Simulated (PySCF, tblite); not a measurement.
# C3H15N2S+, an ion with solvent molecules: infrared bands, interaction energy and NMR shifts, part 3 of 4

tblite 0.8.0 and PySCF 2.14.0. Atoms count from 0, parts from 1.

### Step 5. Shielding tensors: PBE0/pcSseg-1

What the job is given:

```
{"job": {"kind": "nmr", "xc": "PBE0", "basis": "pcSseg-1"}, "charge": 1, "multiplicity": 1, "parts": [{"atoms": "0-12", "charge": 1, "multiplicity": 1}, {"atoms": "13-16", "charge": 0, "multiplicity": 1}, {"atoms": "17-20", "charge": 0, "multiplicity": 1}]}
C     -0.599663     0.681415    -0.323082
S     -0.103587    -0.176234     1.179890
C     -0.802585    -1.798301     0.800267
C      1.632840    -0.514349     0.801081
H     -0.233361     1.701698    -0.278983
H     -0.189540     0.160436    -1.182515
H     -1.699750     0.680570    -0.349553
H     -1.883168    -1.697131     0.779427
H     -0.428775    -2.126884    -0.165619
H     -0.518565    -2.495782     1.582006
H      1.692976    -0.980679    -0.180857
H      2.177260     0.424749     0.817743
H      2.033902    -1.170411     1.567420
N      0.937242    -1.806504    -2.083893
H      1.390250    -2.711685    -1.988871
H      1.569790    -1.240393    -2.643488
H      0.121164    -1.966101    -2.668849
N     -3.636137     0.503816    -0.200391
H     -4.119942    -0.333260    -0.509970
H     -3.931610     1.248236    -0.824591
H     -4.009464     0.735236     0.715036
```

Level: GIAO PBE0/pcSseg-1 NMR shielding, non-relativistic, gas phase.

Output:

```text
coarse grid: 16312 points
cycle   1  E = -630.2292895566  dE =  3.202e-01  |g| = 5.641e-01  |ddm| = 3.603e+00
cycle   2  E = -630.1973918639  dE =  3.190e-02  |g| = 6.838e-01  |ddm| = 1.015e+00
cycle   3  E = -630.2995206611  dE = -1.021e-01  |g| = 4.065e-02  |ddm| = 6.027e-01
cycle   4  E = -630.2998145651  dE = -2.939e-04  |g| = 1.709e-02  |ddm| = 4.428e-02
cycle   5  E = -630.2998745237  dE = -5.996e-05  |g| = 5.417e-03  |ddm| = 1.800e-02
cycle   6  E = -630.2998811232  dE = -6.600e-06  |g| = 7.722e-04  |ddm| = 5.265e-03
final grid: 147936 points
cycle   7  E = -630.3328220065  dE = -4.558e-05  |g| = 1.324e-02  |ddm| = 3.112e-02
cycle   8  E = -630.3328028221  dE =  1.918e-05  |g| = 1.635e-02  |ddm| = 2.071e-02
cycle   9  E = -630.3328608421  dE = -5.802e-05  |g| = 7.275e-04  |ddm| = 1.180e-02
cycle  10  E = -630.3328609676  dE = -1.254e-07  |g| = 1.866e-04  |ddm| = 8.105e-04
cycle  11  E = -630.3328609742  dE = -6.668e-09  |g| = 7.923e-05  |ddm| = 1.974e-04
cycle  12  E = -630.3328609758  dE = -1.542e-09  |g| = 1.128e-05  |ddm| = 8.082e-05
cycle  13  E = -630.3328609758  dE = -2.944e-11  |g| = 2.940e-06  |ddm| = 1.419e-05
converged SCF energy = -630.3328609758

GIAO shielding tensors (ppm)
atom      isotropic    diamagn.    paramagn.     s11        s22        s33       span
  0 C      156.873     260.033    -103.159    138.822    147.602    184.197     45.375
  1 S      469.047    1059.650    -590.604    381.997    500.947    524.196    142.199
  2 C      158.518     256.151     -97.633    141.595    148.227    185.733     44.138
  3 C      157.732     255.995     -98.262    139.937    146.667    186.593     46.655
  4 H       29.445      33.308      -3.863     25.132     26.379     36.823     11.691
  5 H       28.141      35.049      -6.909     21.539     27.949     34.934     13.396
  6 H       23.033      29.794      -6.762     12.921     16.676     39.501     26.579
  7 H       28.922      31.625      -2.704     23.299     27.206     36.260     12.961
  8 H       27.465      32.615      -5.150     20.665     26.799     34.931     14.266
  9 H       29.212      30.037      -0.825     24.687     25.850     37.100     12.412
 10 H       26.344      32.066      -5.722     18.074     25.465     35.492     17.418
 11 H       29.242      31.297      -2.055     24.696     25.987     37.044     12.348
 12 H       29.271      30.211      -0.940     24.640     25.976     37.196     12.556
 13 N      243.631     313.033     -69.402    232.631    248.064    250.198     17.567
 14 H       30.720      28.098       2.622     25.061     26.269     40.828     15.766
 15 H       30.710      29.432       1.278     25.091     26.335     40.703     15.612
 16 H       30.757      29.525       1.233     24.940     26.951     40.381     15.441
 17 N      248.578     313.144     -64.566    233.804    252.987    258.943     25.139
 18 H       30.826      28.450       2.376     24.967     26.845     40.666     15.700
 19 H       30.776      28.373       2.402     25.264     25.905     41.158     15.894
 20 H       30.781      28.717       2.063     24.947     26.805     40.591     15.644

== part 1 alone, relaxed ==
coarse grid: 10464 points
cycle   1  E = -517.2807929126  dE =  4.656e-01  |g| = 3.413e-01  |ddm| = 2.936e+00
cycle   2  E = -517.2771987533  dE =  3.594e-03  |g| = 3.675e-01  |ddm| = 6.488e-01
cycle   3  E = -517.3091770596  dE = -3.198e-02  |g| = 2.867e-02  |ddm| = 3.581e-01
cycle   4  E = -517.3093522418  dE = -1.752e-04  |g| = 1.111e-02  |ddm| = 3.458e-02
cycle   5  E = -517.3093833530  dE = -3.111e-05  |g| = 2.123e-03  |ddm| = 1.197e-02
cycle   6  E = -517.3093843736  dE = -1.021e-06  |g| = 3.888e-04  |ddm| = 2.141e-03
final grid: 93720 points
cycle   7  E = -517.3360308877  dE = -2.085e-05  |g| = 8.832e-03  |ddm| = 2.339e-02
cycle   8  E = -517.3360235026  dE =  7.385e-06  |g| = 1.045e-02  |ddm| = 1.312e-02
cycle   9  E = -517.3360496406  dE = -2.614e-05  |g| = 4.127e-04  |ddm| = 7.515e-03
cycle  10  E = -517.3360496883  dE = -4.769e-08  |g| = 7.348e-05  |ddm| = 5.245e-04
cycle  11  E = -517.3360496894  dE = -1.125e-09  |g| = 2.916e-05  |ddm| = 1.096e-04
cycle  12  E = -517.3360496896  dE = -2.158e-10  |g| = 2.522e-06  |ddm| = 3.170e-05
converged SCF energy = -517.3360496896

GIAO shielding tensors (ppm)
atom      isotropic    diamagn.    paramagn.     s11        s22        s33       span
  0 C      153.077     254.040    -100.963    133.038    137.738    188.454     55.417
  1 S      467.903    1057.534    -589.631    374.483    514.450    514.776    140.293
  2 C      153.133     254.034    -100.901    133.019    137.863    188.516     55.498
  3 C      153.053     254.020    -100.967    132.744    137.904    188.513     55.769
  4 H       28.610      29.162      -0.553     23.916     25.385     36.528     12.613
  5 H       29.230      30.963      -1.733     25.074     27.159     35.457     10.382
  6 H       28.596      29.127      -0.530     23.906     25.350     36.533     12.627
  7 H       28.616      29.168      -0.551     23.925     25.395     36.529     12.604
  8 H       29.238      30.967      -1.729     25.076     27.168     35.470     10.394
  9 H       28.593      29.117      -0.524     23.898     25.341     36.538     12.640
 10 H       29.235      30.956      -1.721     25.078     27.159     35.467     10.389
 11 H       28.594      29.123      -0.529     23.903     25.348     36.532     12.629
 12 H       28.605      29.152      -0.546     23.915     25.377     36.525     12.611

== part 2 alone, relaxed ==
coarse grid: 2928 points
cycle   1  E = -56.4473555682  dE = -8.278e-02  |g| = 3.716e-01  |ddm| = 1.419e+00
cycle   2  E = -56.4337041219  dE =  1.365e-02  |g| = 4.576e-01  |ddm| = 4.924e-01
cycle   3  E = -56.4770569016  dE = -4.335e-02  |g| = 1.787e-02  |ddm| = 2.705e-01
cycle   4  E = -56.4771146915  dE = -5.779e-05  |g| = 2.256e-03  |ddm| = 1.091e-02
cycle   5  E = -56.4771156009  dE = -9.094e-07  |g| = 1.511e-04  |ddm| = 1.336e-03
final grid: 27112 points
cycle   6  E = -56.4792323995  dE = -3.807e-06  |g| = 5.724e-03  |ddm| = 7.413e-03
cycle   7  E = -56.4792283957  dE =  4.004e-06  |g| = 7.318e-03  |ddm| = 7.198e-03
cycle   8  E = -56.4792390231  dE = -1.063e-05  |g| = 5.110e-05  |ddm| = 3.993e-03
cycle   9  E = -56.4792390238  dE = -6.665e-10  |g| = 1.305e-05  |ddm| = 4.213e-05
converged SCF energy = -56.4792390238

GIAO shielding tensors (ppm)
atom      isotropic    diamagn.    paramagn.     s11        s22        s33       span
  0 N      267.719     312.440     -44.721    227.790    287.677    287.690     59.900
  1 H       31.717      30.794       0.924     25.919     26.715     42.517     16.598
  2 H       31.716      30.792       0.924     25.918     26.715     42.515     16.597
  3 H       31.718      30.794       0.923     25.920     26.716     42.518     16.598
```

Wall time 34 s (1 thread of Intel Xeon 6975P-C, shared host); peak memory 0.83 GiB.

Shifts follow as δ = σ(reference) − σ, with reference shieldings (ppm) from runs at the same level and on the same kind of geometry: ¹H TMS 31.72, ¹³C TMS 186.9, ¹⁵N NH3 267.7, ³³S CS2 504. The references are single molecules in the gas phase, so shifts against H2O, NH3, PH3, H3PO4 or CFCl3 are not on the usual liquid scales and can be off by tens of ppm.

```
atoms                       environment  σ (ppm)  δ (ppm)
   C0           carbon bonded to S, 3 H    156.9     30.1
   C3           carbon bonded to S, 3 H    157.7     29.2
   C2           carbon bonded to S, 3 H    158.5     28.4
   H6  hydrogen on a carbon bonded to S    23.03     8.68
  H10  hydrogen on a carbon bonded to S    26.34     5.37
   H8  hydrogen on a carbon bonded to S    27.47     4.25
   H5  hydrogen on a carbon bonded to S    28.14     3.58
   H7  hydrogen on a carbon bonded to S    28.92     2.80
   H9  hydrogen on a carbon bonded to S    29.21     2.50
  H11  hydrogen on a carbon bonded to S    29.24     2.47
  H12  hydrogen on a carbon bonded to S    29.27     2.45
   H4  hydrogen on a carbon bonded to S    29.44     2.27
  H15            hydrogen on a nitrogen    30.71     1.01
  H14            hydrogen on a nitrogen    30.72     1.00
  H16            hydrogen on a nitrogen    30.76     0.96
  H19            hydrogen on a nitrogen    30.78     0.94
  H20            hydrogen on a nitrogen    30.78     0.94
  H18            hydrogen on a nitrogen    30.83     0.89
   S1              sulfur bonded to 3 C      469       35
  N13            nitrogen bonded to 3 H    243.6     24.1
  N17            nitrogen bonded to 3 H    248.6     19.2
```

Charges from the same density, by scheme (e):

```
atoms  Mulliken    IAO  Hirshfeld  ESP fit
   C0     -0.40  -0.54      -0.11    -0.49
   S1      0.23   0.75       0.40     0.35
   C2     -0.38  -0.52      -0.08    -0.55
   C3     -0.37  -0.52      -0.09    -0.51
  N13     -0.50  -0.74      -0.24    -0.74
  N17     -0.50  -0.72      -0.24    -0.66
```

Mayer bond orders: C0–S1 0.95, S1–C2 0.95, S1–C3 0.95.

Against the parts alone, each relaxed by itself:

```
atom  σ alone (ppm)  σ in the cluster  shift on binding (ppm)
 N13         267.72            243.63                  +24.09
 N17         267.72            248.58                  +19.14
  C2         153.13            158.52                   -5.39
  C3         153.05            157.73                   -4.68
  C0         153.08            156.87                   -3.80
  H6          28.60             23.03                   +5.56
 H10          29.23             26.34                   +2.89
  H8          29.24             27.47                   +1.77
  H5          29.23             28.14                   +1.09
```

### Step 6. NMR shieldings: KT2/6-31G*

Same as in step 5 but for these lines:

```diff
@@ -1,2 +1,2 @@
-{"job": {"kind": "nmr", "xc": "PBE0", "basis": "pcSseg-1"}, "charge": 1, "multiplicity": 1, "parts": [{"atoms": "0-12", "charge": 1, "multiplicity": 1}, {"atoms": "13-16", "charge": 0, "multiplicity": 1}, {"atoms": "17-20", "charge": 0, "multiplicity": 1}]}
+{"job": {"kind": "nmr", "xc": "KT2", "basis": "6-31G*", "pop": false}, "charge": 1, "multiplicity": 1, "parts": [{"atoms": "0-12", "charge": 1, "multiplicity": 1}, {"atoms": "13-16", "charge": 0, "multiplicity": 1}, {"atoms": "17-20", "charge": 0, "multiplicity": 1}]}
 C     -0.599663     0.681415    -0.323082
```

Method: GIAO KT2/6-31G* NMR shielding, non-relativistic, gas phase.

Output:

```text
coarse grid: 16312 points
cycle   1  E = -637.6633323672  dE =  2.948e-01  |g| = 6.989e-01  |ddm| = 3.733e+00
cycle   2  E = -637.4893314838  dE =  1.740e-01  |g| = 1.082e+00  |ddm| = 1.691e+00
cycle   3  E = -637.7790468302  dE = -2.897e-01  |g| = 6.534e-02  |ddm| = 1.166e+00
cycle   4  E = -637.7801073608  dE = -1.061e-03  |g| = 2.500e-02  |ddm| = 1.124e-01
cycle   5  E = -637.7802529003  dE = -1.455e-04  |g| = 8.219e-03  |ddm| = 3.003e-02
cycle   6  E = -637.7802709028  dE = -1.800e-05  |g| = 1.867e-03  |ddm| = 1.115e-02
cycle   7  E = -637.7802718651  dE = -9.623e-07  |g| = 3.844e-04  |ddm| = 2.490e-03
final grid: 147936 points
cycle   8  E = -637.6608066174  dE = -1.249e-04  |g| = 1.059e-02  |ddm| = 5.860e-02
cycle   9  E = -637.6607588787  dE =  4.774e-05  |g| = 1.692e-02  |ddm| = 2.857e-02
cycle  10  E = -637.6608374605  dE = -7.858e-05  |g| = 5.176e-04  |ddm| = 1.750e-02
cycle  11  E = -637.6608375173  dE = -5.678e-08  |g| = 2.426e-04  |ddm| = 7.094e-04
cycle  12  E = -637.6608375309  dE = -1.362e-08  |g| = 4.074e-05  |ddm| = 2.616e-04
cycle  13  E = -637.6608375312  dE = -3.414e-10  |g| = 1.666e-05  |ddm| = 6.048e-05
converged SCF energy = -637.6608375312

GIAO shielding tensors (ppm)
atom      isotropic    diamagn.    paramagn.     s11        s22        s33       span
  0 C      167.949     259.450     -91.501    150.777    159.003    194.067     43.290
  1 S      500.354    1057.365    -557.011    425.080    526.189    549.791    124.711
  2 C      169.796     256.767     -86.971    154.022    160.050    195.315     41.292
  3 C      169.112     256.965     -87.853    152.364    158.736    196.235     43.871
  4 H       30.198      32.548      -2.349     26.162     27.506     36.927     10.765
  5 H       28.844      34.109      -5.265     22.121     29.182     35.229     13.108
  6 H       24.750      29.303      -4.553     15.350     19.323     39.578     24.228
  7 H       29.625      31.323      -1.698     24.180     28.316     36.379     12.200
  8 H       28.211      32.061      -3.851     21.387     28.058     35.187     13.801
  9 H       29.949      30.157      -0.208     25.673     27.002     37.171     11.499
 10 H       27.269      31.612      -4.343     18.971     27.062     35.774     16.802
 11 H       29.993      31.065      -1.071     25.678     27.141     37.161     11.484
 12 H       30.009      30.355      -0.347     25.585     27.107     37.334     11.749
 13 N      248.248     318.080     -69.833    238.622    252.370    253.751     15.129
 14 H       31.738      28.527       3.211     26.480     27.673     41.061     14.580
 15 H       31.737      29.406       2.330     26.533     27.746     40.932     14.399
 16 H       31.782      29.480       2.302     26.344     28.350     40.651     14.308
 17 N      250.354     318.467     -68.113    239.586    253.445    258.031     18.445
 18 H       31.999      28.902       3.097     26.559     28.400     41.037     14.478
 19 H       31.968      28.827       3.140     26.813     27.539     41.551     14.738
 20 H       31.956      28.922       3.033     26.599     28.324     40.944     14.344

== part 1 alone, relaxed ==
coarse grid: 10464 points
cycle   1  E = -522.8623615097  dE =  3.780e-01  |g| = 3.996e-01  |ddm| = 3.077e+00
cycle   2  E = -522.8119504091  dE =  5.041e-02  |g| = 5.732e-01  |ddm| = 9.195e-01
cycle   3  E = -522.9047892710  dE = -9.284e-02  |g| = 4.401e-02  |ddm| = 6.179e-01
cycle   4  E = -522.9053968281  dE = -6.076e-04  |g| = 7.950e-03  |ddm| = 7.770e-02
cycle   5  E = -522.9054171098  dE = -2.028e-05  |g| = 1.876e-03  |ddm| = 1.361e-02
cycle   6  E = -522.9054180303  dE = -9.205e-07  |g| = 5.868e-04  |ddm| = 2.555e-03
final grid: 93720 points
cycle   7  E = -522.8218620912  dE = -4.237e-05  |g| = 9.799e-03  |ddm| = 3.321e-02
cycle   8  E = -522.8218208633  dE =  4.123e-05  |g| = 1.555e-02  |ddm| = 2.597e-02
cycle   9  E = -522.8218889586  dE = -6.810e-05  |g| = 3.999e-04  |ddm| = 1.604e-02
cycle  10  E = -522.8218890077  dE = -4.911e-08  |g| = 8.684e-05  |ddm| = 6.559e-04
cycle  11  E = -522.8218890101  dE = -2.368e-09  |g| = 2.211e-05  |ddm| = 1.434e-04
cycle  12  E = -522.8218890102  dE = -1.280e-10  |g| = 8.368e-06  |ddm| = 3.646e-05
converged SCF energy = -522.8218890102

GIAO shielding tensors (ppm)
atom      isotropic    diamagn.    paramagn.     s11        s22        s33       span
  0 C      164.851     255.468     -90.618    144.521    150.634    199.397     54.876
  1 S      501.548    1055.819    -554.271    417.394    543.495    543.755    126.360
  2 C      164.904     255.468     -90.564    144.495    150.760    199.456     54.961
  3 C      164.827     255.455     -90.628    144.229    150.803    199.449     55.220
  4 H       29.383      29.277       0.106     24.892     26.519     36.740     11.848
  5 H       29.919      30.896      -0.977     25.794     28.156     35.806     10.011
  6 H       29.375      29.250       0.125     24.891     26.490     36.745     11.854
  7 H       29.389      29.282       0.107     24.899     26.528     36.740     11.842
  8 H       29.927      30.900      -0.973     25.796     28.168     35.818     10.023
  9 H       29.373      29.240       0.132     24.886     26.483     36.750     11.864
 10 H       29.926      30.890      -0.965     25.799     28.163     35.815     10.016
 11 H       29.374      29.247       0.127     24.890     26.488     36.743     11.854
 12 H       29.379      29.267       0.113     24.890     26.512     36.736     11.846

== part 2 alone, relaxed ==
coarse grid: 2928 points
cycle   1  E = -57.3637941923  dE = -4.195e-02  |g| = 4.590e-01  |ddm| = 1.462e+00
cycle   2  E = -57.2980414833  dE =  6.575e-02  |g| = 6.997e-01  |ddm| = 9.198e-01
cycle   3  E = -57.4112067092  dE = -1.132e-01  |g| = 1.974e-02  |ddm| = 5.956e-01
cycle   4  E = -57.4112965502  dE = -8.984e-05  |g| = 2.586e-03  |ddm| = 2.466e-02
cycle   5  E = -57.4112979776  dE = -1.427e-06  |g| = 3.052e-04  |ddm| = 2.463e-03
final grid: 27112 points
cycle   6  E = -57.3917233736  dE = -2.814e-05  |g| = 2.171e-03  |ddm| = 1.256e-02
cycle   7  E = -57.3917220186  dE =  1.355e-06  |g| = 3.279e-03  |ddm| = 3.802e-03
cycle   8  E = -57.3917243849  dE = -2.366e-06  |g| = 1.219e-04  |ddm| = 2.475e-03
cycle   9  E = -57.3917243881  dE = -3.236e-09  |g| = 9.491e-06  |ddm| = 1.185e-04
cycle  10  E = -57.3917243881  dE = -2.066e-11  |g| = 6.010e-07  |ddm| = 8.456e-06
converged SCF energy = -57.3917243881

GIAO shielding tensors (ppm)
atom      isotropic    diamagn.    paramagn.     s11        s22        s33       span
  0 N      259.152     317.602     -58.450    232.005    272.720    272.732     40.726
  1 H       32.919      30.120       2.799     27.420     28.609     42.727     15.307
  2 H       32.918      30.118       2.800     27.419     28.609     42.726     15.307
  3 H       32.919      30.120       2.799     27.421     28.610     42.728     15.308
```

Wall time 26 s (1 thread of Intel Xeon 6975P-C, shared host); peak memory 0.63 GiB.

In short: σ C0 167.9, C3 169.1, C2 169.8, S1 500, H6 24.75, H10 27.27 ppm.

(Continued in part 4 of 4.)
